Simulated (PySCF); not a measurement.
Symmetry of computed structures. Theory: PBE0-D3(BJ)/def2-SVP geometry optimisation, gas phase (PySCF). The symmetry is that of the one conformer found, every atom within 0.08 Å of its image; none is proved a minimum here. Atoms past krypton carry def2 core potentials.

Q: What symmetry has `[CH2:1]=[C:2]=[CH2:3]`?

A: D2d; prolate symmetric top; symmetry number 4; 8 operations, which sort the 7 atoms into 3 sets; dipole forbidden by symmetry (computed 0.00 D); A, B, C = 142869, 8870, 8870 MHz; heavy atoms equivalent by symmetry: C1/C3.

Q: `[NH2:1][SiH2:2][F:3]` with H–N1–Si2–F3 -76° and 76°: symmetry, top, dipole?

A: Cs; asymmetric top; symmetry number 1; 2 operations, which sort the 7 atoms into 5 sets; dipole 2.07 D, in the ab plane, which is the mirror; A, B, C = 23124, 6711, 5740 MHz; heavy atoms equivalent by symmetry: none.

Q: `[H][Sn]([CH3])([CH3])[NH]C(C)C` (SnHMe2(NHiPr)): symmetry, top, dipole?

A: C1; asymmetric top; symmetry number 1; this conformer is chiral (no improper operation); dipole 0.41 D.

Q: Point group, rotor type and polarity of `[CH:1]#[C:2][CH3:3]`?

A: C3v; prolate symmetric top; symmetry number 3; 6 operations, which sort the 7 atoms into 5 sets; dipole 0.79 D, along the axis; A, B, C = 158305, 8543, 8542 MHz; heavy atoms equivalent by symmetry: none.

Q: `[Cl:1][c:2]1[cH:3][n:4][s:5][cH:6]1`: symmetry, top, dipole?

A: Cs; near-prolate asymmetric top; symmetry number 1; 2 operations, which sort the 8 atoms into 8 sets; dipole 1.52 D, in the ab plane, which is the mirror; A, B, C = 7577, 1526, 1270 MHz; heavy atoms equivalent by symmetry: none.

Cost: 5 timed runs behind this (PBE0-D3(BJ)/def2-SVP geometry optimisation; inputs of 7 to 22 atoms) took 2.4 s to 1.9 min of wall time each (median 15 s), on one thread of various Arm Neoverse and Intel Xeon processors (where recorded). Some hosts were shared with other jobs.
